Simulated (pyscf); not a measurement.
## Insertion: HO–PH–OH (SMILES OPO) + SiH₂ (SMILES [SiH2]) [singlet] -> HO–SiH₂–PH–OH (SMILES O[SiH2]PO)

Gas phase, singlet surface, charge 0. Bonds broken: O1–P2. Bonds formed: O1–Si7, P2–Si7. PySCF, gas phase, ωB97X-D3(BJ)/def2-SVP geometries. Correlated levels are frozen-core, on RHF or UHF. ΔMP2 is the change of the MP2 total energy from the triple- to the quadruple-zeta basis.

Transition state (Å):

```xyz
9

O     -0.6256     0.4118    -0.5484
P      1.2305     0.3713     0.0196
O      1.9946     0.6744     1.4445
H     -0.8293     1.1624    -1.1268
H      1.0052    -1.0264     0.1544
H      1.5657     0.2438     2.2012
Si    -1.2069     0.4993     1.2327
H     -2.4103    -0.4102     1.1624
H     -1.8821     1.8515     1.1769
```

One imaginary mode, 440i cm⁻¹; descent along it reached the two sides named, in the forms told below.

| bond | change | reactant side (Å) | saddle | product side |
|---|---|---|---|---|
| O1–P2 | breaks | 1.739 | 1.942 | 3.3 |
| O1–Si7 | forms | 2.013 | 1.876 | 1.669 |
| P2–Si7 | forms | 3.2 | 2.7 | 2.262 |

Electronic energies relative to the separated reactants (kJ/mol):

```tsv
level	barrier	reaction energy	reverse barrier
ωB97X-D3(BJ)/def2-TZVP	-10.9	-312.6	301.7
PBE/def2-TZVP	-32.8	-282.9	250.1
r²SCAN/def2-TZVP	-28.1	-306.5	278.4
B3LYP-D3(BJ)/def2-TZVP	-8.2	-285.3	277.2
PBE0-D3(BJ)/def2-TZVP	-21.0	-301.3	280.4
M06-2X/def2-TZVP	-0.2	-285.7	285.5
ωB97M-D3(BJ)/def2-TZVP	1.2	-277.0	278.2
HF/def2-TZVP	85.4	-270.0	355.4
MP2/def2-QZVPP	-3.2	-303.3	300.0
CCSD/def2-TZVPP	29.7	-276.3	306.0
CCSD(T)/def2-TZVPP	12.5	-279.5	292.0
CCSD(T)/def2-TZVPP + ΔMP2(QZVPP)	11.2	-283.8	294.9
```

With CCSD(T)/def2-TZVPP + ΔMP2(QZVPP) energies and thermal terms (ideal gas, 1 atm, RRHO with modes under 100 cm⁻¹ raised to 100, one conformer, R ln 2 for the chiral saddle but not for the product, though its P is a stereocentre too), in kJ/mol:

```tsv
T (K)	ΔH‡	ΔG‡	ΔH	ΔG
298	16.4	63.6	-274.0	-231.6
600	17.0	111.4	-270.8	-189.8
900	18.9	158.3	-266.5	-150.2
1200	21.2	204.4	-261.9	-112.1
```

On the reactant side the descent ends in an adduct with a O–Si contact, 101.6 kJ/mol under the separated species and 90.8 kJ/mol under the saddle at ωB97X-D3(BJ)/def2-TZVP. At ωB97X-D3(BJ), PBE, r²SCAN, B3LYP-D3(BJ), PBE0-D3(BJ), MP2 and, barely, M06-2X the saddle lies under the separated reactants, which points to a path from their complex (located at ωB97X-D3(BJ) alone). What is counted as formed (O–Si) is already present as a longer contact in the reactant adduct; forming that adduct is a step of its own. HO–SiH₂–PH–OH lies 118.2 kJ/mol over its isomer HO–SiH₂–O–PH₂, and others may lie lower still (electronic energy, ωB97M-D3(BJ)). This is the saddle that the search found; another between the same sides may lie lower. The CCSD(T) − MP2 part came from the unnamed code, without density fitting, on the same reference.
